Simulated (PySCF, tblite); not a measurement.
# B₂AsH₅: metal-cation adducts, NMR shifts, part 4 of 4

tblite 0.8.0 and PySCF 2.14.0. Atoms count from 0. The steps go on from the part before.

## 27. Single point (AsB₂CuH₅+): HF/def2-TZVPD

Geometry: PBE0-D3(BJ)/def2-SVP.

What the job is given:

```
{"job": {"kind": "sp", "xc": "HF", "basis": "def2-TZVPD", "grid": 2}, "charge": 1, "multiplicity": 1}
B     -1.353649     0.470180     0.061958
B     -0.151658    -0.650339     0.003751
As     1.743369    -0.194862     0.544341
H     -1.635251     1.107510    -0.925848
H     -1.970401     0.701811     1.075356
H     -0.278570    -1.815405    -0.278381
H      2.677353    -0.878812    -0.414913
H      2.024833     1.257013     0.277663
Cu     2.227074    -0.781116     2.717736
```

The program printed:

```text
final grid: 75392 points
cycle   1  E = -3925.0325301631  dE = -5.821e-01  |g| = 1.070e+00  |ddm| = 2.904e+00
cycle   2  E = -3925.0471871495  dE = -1.466e-02  |g| = 1.386e+00  |ddm| = 1.060e+00
cycle   3  E = -3925.1808106567  dE = -1.336e-01  |g| = 8.670e-02  |ddm| = 3.997e-01
cycle   4  E = -3925.1839178575  dE = -3.107e-03  |g| = 3.927e-02  |ddm| = 1.951e-01
cycle   5  E = -3925.1843187563  dE = -4.009e-04  |g| = 1.299e-02  |ddm| = 5.226e-02
cycle   6  E = -3925.1843760259  dE = -5.727e-05  |g| = 2.797e-03  |ddm| = 2.560e-02
cycle   7  E = -3925.1843825504  dE = -6.525e-06  |g| = 8.961e-04  |ddm| = 1.080e-02
cycle   8  E = -3925.1843833046  dE = -7.542e-07  |g| = 2.911e-04  |ddm| = 3.680e-03
cycle   9  E = -3925.1843834040  dE = -9.936e-08  |g| = 1.225e-04  |ddm| = 1.166e-03
cycle  10  E = -3925.1843834241  dE = -2.015e-08  |g| = 4.417e-05  |ddm| = 4.798e-04
cycle  11  E = -3925.1843834269  dE = -2.772e-09  |g| = 1.764e-05  |ddm| = 1.732e-04
converged SCF energy = -3925.1843834269
```

It took 9.1 s on 1 thread of AMD EPYC, shared host; peak memory 0.58 GiB.

## 28. Single point (Cu+): HF/def2-TZVPD

Geometry: atom.

What the job is given:

```
{"job": {"kind": "sp", "xc": "HF", "basis": "def2-TZVPD", "grid": 2}, "charge": 1, "multiplicity": 1}
Cu     0.000000     0.000000     0.000000
```

The program printed:

```text
final grid: 13040 points
cycle   1  E = -1638.6159612503  dE = -1.293e-01  |g| = 9.087e-01  |ddm| = 8.227e-01
cycle   2  E = -1638.5866695824  dE =  2.929e-02  |g| = 1.222e+00  |ddm| = 4.760e-01
cycle   3  E = -1638.6858129481  dE = -9.914e-02  |g| = 8.524e-02  |ddm| = 2.539e-01
cycle   4  E = -1638.6863154173  dE = -5.025e-04  |g| = 3.876e-03  |ddm| = 2.468e-02
cycle   5  E = -1638.6863183341  dE = -2.917e-06  |g| = 1.388e-04  |ddm| = 3.585e-03
cycle   6  E = -1638.6863183439  dE = -9.814e-09  |g| = 9.853e-06  |ddm| = 2.282e-04
converged SCF energy = -1638.6863183439
```

Run time: 0.14 s. Hardware: 1 thread of AMD EPYC, shared host.

## 29. Single point (AsB2H5Li+): HF/def2-TZVPD

Geometry: PBE0-D3(BJ)/def2-SVP.

What the job is given:

```
{"job": {"kind": "sp", "xc": "HF", "basis": "def2-TZVPD", "grid": 2}, "charge": 1, "multiplicity": 1}
B     -1.407819     0.426401     0.247523
B     -0.195925    -0.666854     0.056266
As     1.733651    -0.171580     0.414968
H     -1.798443     1.063654    -0.703101
H     -1.924573     0.649849     1.317817
H     -0.331835    -1.827776    -0.241932
H      2.468864    -0.741691    -0.771339
H      1.848729     1.297537     0.098205
Li     2.865265    -0.802349     2.611341
```

The program printed:

```text
final grid: 73200 points
cycle   1  E = -2293.6566380815  dE = -4.649e-01  |g| = 3.625e-01  |ddm| = 2.511e+00
cycle   2  E = -2293.7162623522  dE = -5.962e-02  |g| = 1.621e-01  |ddm| = 6.271e-01
cycle   3  E = -2293.7225732292  dE = -6.311e-03  |g| = 6.086e-02  |ddm| = 2.356e-01
cycle   4  E = -2293.7239672883  dE = -1.394e-03  |g| = 1.020e-02  |ddm| = 1.064e-01
cycle   5  E = -2293.7240494071  dE = -8.212e-05  |g| = 3.115e-03  |ddm| = 2.543e-02
cycle   6  E = -2293.7240593053  dE = -9.898e-06  |g| = 1.080e-03  |ddm| = 9.790e-03
cycle   7  E = -2293.7240605218  dE = -1.216e-06  |g| = 3.055e-04  |ddm| = 3.293e-03
cycle   8  E = -2293.7240606417  dE = -1.199e-07  |g| = 8.455e-05  |ddm| = 1.058e-03
cycle   9  E = -2293.7240606526  dE = -1.091e-08  |g| = 2.842e-05  |ddm| = 2.760e-04
cycle  10  E = -2293.7240606540  dE = -1.408e-09  |g| = 9.880e-06  |ddm| = 8.861e-05
converged SCF energy = -2293.7240606540
```

It took 4.6 s on 1 thread of AMD EPYC, shared host.

## 30. Single point (Li+): HF/def2-TZVPD

Geometry: atom.

What the job is given:

```
{"job": {"kind": "sp", "xc": "HF", "basis": "def2-TZVPD", "grid": 2}, "charge": 1, "multiplicity": 1}
Li     0.000000     0.000000     0.000000
```

The program printed:

```text
final grid: 10848 points
cycle   1  E = -7.2363698558  dE =  1.371e-01  |g| = 6.192e-03  |ddm| = 6.489e-01
cycle   2  E = -7.2363730630  dE = -3.207e-06  |g| = 3.443e-04  |ddm| = 1.987e-03
cycle   3  E = -7.2363730798  dE = -1.677e-08  |g| = 2.638e-05  |ddm| = 2.032e-04
cycle   4  E = -7.2363730799  dE = -6.507e-11  |g| = 2.971e-07  |ddm| = 1.519e-05
converged SCF energy = -7.2363730799
```

Run time: 0.04 s. Hardware: 1 thread of AMD EPYC, shared host.

## 31. Single point (AsB2H5Mg (+2)): HF/def2-TZVPD

Geometry: PBE0-D3(BJ)/def2-SVP.

What the job is given:

```
{"job": {"kind": "sp", "xc": "HF", "basis": "def2-TZVPD", "grid": 2}, "charge": 2, "multiplicity": 1}
B     -1.454968     0.425953     0.169591
B     -0.297308    -0.746983     0.295351
As     1.682338    -0.117016     0.393246
H     -1.805560     0.861558    -0.900481
H     -1.953599     0.869374     1.180187
H     -0.385688    -1.946047     0.316502
H      2.336423    -0.496169    -0.913996
H      1.857466     1.379568     0.420109
Mg     3.361231    -1.037868     2.175600
```

The program printed:

```text
final grid: 73880 points
cycle   1  E = -2485.2963262135  dE =  1.403e-01  |g| = 5.026e-01  |ddm| = 2.530e+00
cycle   2  E = -2485.4135716672  dE = -1.172e-01  |g| = 2.726e-01  |ddm| = 1.134e+00
cycle   3  E = -2485.4274613531  dE = -1.389e-02  |g| = 7.742e-02  |ddm| = 3.761e-01
cycle   4  E = -2485.4297266625  dE = -2.265e-03  |g| = 1.811e-02  |ddm| = 1.680e-01
cycle   5  E = -2485.4299979282  dE = -2.713e-04  |g| = 4.512e-03  |ddm| = 5.231e-02
cycle   6  E = -2485.4300216263  dE = -2.370e-05  |g| = 1.607e-03  |ddm| = 1.724e-02
cycle   7  E = -2485.4300249664  dE = -3.340e-06  |g| = 5.682e-04  |ddm| = 6.834e-03
cycle   8  E = -2485.4300253879  dE = -4.216e-07  |g| = 1.572e-04  |ddm| = 2.628e-03
cycle   9  E = -2485.4300254246  dE = -3.670e-08  |g| = 5.562e-05  |ddm| = 6.327e-04
cycle  10  E = -2485.4300254293  dE = -4.710e-09  |g| = 1.820e-05  |ddm| = 1.697e-04
converged SCF energy = -2485.4300254293
```

It took 5.7 s on 1 thread of AMD EPYC, shared host.

## 32. Single point (Mg (+2)): HF/def2-TZVPD

Geometry: atom.

What the job is given:

```
{"job": {"kind": "sp", "xc": "HF", "basis": "def2-TZVPD", "grid": 2}, "charge": 2, "multiplicity": 1}
Mg     0.000000     0.000000     0.000000
```

The program printed:

```text
final grid: 11536 points
cycle   1  E = -198.8217150480  dE =  7.813e-01  |g| = 9.621e-02  |ddm| = 1.619e+00
cycle   2  E = -198.8229696798  dE = -1.255e-03  |g| = 2.796e-02  |ddm| = 4.256e-02
cycle   3  E = -198.8230258462  dE = -5.617e-05  |g| = 2.331e-03  |ddm| = 1.205e-02
cycle   4  E = -198.8230266940  dE = -8.478e-07  |g| = 3.959e-05  |ddm| = 1.449e-03
cycle   5  E = -198.8230266941  dE = -1.558e-10  |g| = 3.494e-06  |ddm| = 1.838e-05
converged SCF energy = -198.8230266941
```

Wall time 0.07 s (1 thread of AMD EPYC, shared host).

## 33. Metal-cation adducts: HF/def2-TZVPD

This step combines the energies above: geometries from PBE0-D3(BJ)/def2-SVP, zero-point and thermal terms from GFN2-xTB.

What the job is given:

```
{"job": {"kind": "mc", "partners": ["Cu+", "Li+", "Mg2+"], "geom": {"xc": "PBE0", "basis": "def2-SVP", "d3": "d3bj", "grid": 1}, "level": {"xc": "HF", "basis": "def2-TZVPD"}}, "charge": 0, "multiplicity": 1}
B     -1.420255     0.395600     0.256408
B     -0.193133    -0.680041     0.092895
As     1.696869    -0.129477     0.506073
H     -1.865748     0.972597    -0.713133
H     -1.897313     0.697273     1.329251
H     -0.316198    -1.853391    -0.176464
H      2.343295    -0.699248    -0.744449
H      1.672260     1.313970     0.031306
```

Output (the driver's rows laid out field by field):

```text
metal-cation adducts, HF/def2-TZVPD // PBE0-D3(BJ)/def2-SVP

row 1
  formula                 AsB2CuH5
  charge                  1
  multiplicity            1
  smiles                  BB[AsH2].[Cu+]
  kept                    yes
  pieces                  1
  point_group             C1
  partner                 Cu+
  start_atom              2
  bound_to                2 As 2.302
  nearest                 2 As 2.302
  parent_bonds_kept       yes
  electronic              143.47
  enthalpy                140.0
  free_energy             108.25
  partner_charge          0.706

row 2
  formula                 AsB2H5Li
  charge                  1
  multiplicity            1
  smiles                  BB[AsH2].[Li+]
  kept                    yes
  pieces                  1
  point_group             C1
  partner                 Li+
  start_atom              2
  bound_to                2 As 2.55
  nearest                 2 As 2.55
  parent_bonds_kept       yes
  electronic              116.22
  enthalpy                114.36
  free_energy             86.63
  partner_charge          0.851

row 3
  formula                 AsB2H5Mg
  charge                  2
  multiplicity            1
  smiles                  BB[AsH2].[Mg+2]
  kept                    yes
  pieces                  1
  point_group             C1
  partner                 Mg2+
  start_atom              2
  bound_to                2 As 2.616
  nearest                 2 As 2.616
  parent_bonds_kept       yes
  electronic              429.47
  enthalpy                433.45
  free_energy             403.98
  partner_charge          1.546
```

Wall time 24 s (1 thread of AMD EPYC, shared host).

Energy given off on binding (kJ/mol, gas phase, 298 K for the thermal columns):

```
partner  nearest atom  electronic  enthalpy  free energy
    Cu+   As2, 2.30 Å       143.5     140.0        108.2
    Li+   As2, 2.55 Å       116.2     114.4         86.6
   Mg2+   As2, 2.62 Å       429.5     433.4        404.0
```

## 34. Results

The summary covers parts 1 to 4.

```
                                                              quantity                  value
                             strongest single infrared mode (GFN2-xTB)  1876 cm⁻¹, 853 km/mol
                                          zero-point energy (GFN2-xTB)          28.2 kcal/mol
                                                           point group                     C1
                                  rotational constants (main isotopes)  28.52, 3.54, 3.31 GHz
                                 surface potential, least and greatest     -0.37 V and 1.42 V
                  binding enthalpy (−ΔH), Cu+ (B3LYP-D3(BJ)/def2-TZVP)           244.0 kJ/mol
                  binding enthalpy (−ΔH), Li+ (B3LYP-D3(BJ)/def2-TZVP)           112.8 kJ/mol
                 binding enthalpy (−ΔH), Mg2+ (B3LYP-D3(BJ)/def2-TZVP)           474.9 kJ/mol
¹H shifts against TMS (PBE0/pcSseg-1, means over atoms taken as alike)  11.37, 9.48, 3.39 ppm
                           ¹¹B shifts against BF3·OEt2 (PBE0/pcSseg-1)       116.6, 100.1 ppm
                              ⁷⁵As shifts against AsH3 (PBE0/pcSseg-1)                145 ppm
                           binding enthalpy (−ΔH), Cu+ (HF/def2-TZVPD)           140.0 kJ/mol
                           binding enthalpy (−ΔH), Li+ (HF/def2-TZVPD)           114.4 kJ/mol
```

In words: No mode is imaginary among the 18: a minimum at this level. Unscaled tight-binding wavenumbers are off by several per cent, some by more. Its intensities can rank the bands wrongly. Over 7 steps the energy fell by 0.103 eV; of the close pairs, B0–B1 changed most, 1.592 to 1.640 Å (PBE0/def2-SVP). Steps that list no spin-orbit terms leave them out, which matters at and beside the heavy atoms. By nearest atom (B3LYP/def2-TZVP), the HOMO sits on As2 53 %; B1 19 % and the LUMO on B0 32 %; B1 24 %. At B3LYP-D3(BJ)/def2-TZVP the binding enthalpy (−ΔH) runs from 112.8 kJ/mol (Li+) to 474.9 kJ/mol (Mg2+). At PBE0/pcSseg-1: The widest tensor belongs to As2: span 350 ppm, with a paramagnetic part of -1112 ppm. At HF/def2-TZVPD the binding enthalpy (−ΔH) runs from 114.4 kJ/mol (Li+) to 433.4 kJ/mol (Mg2+).
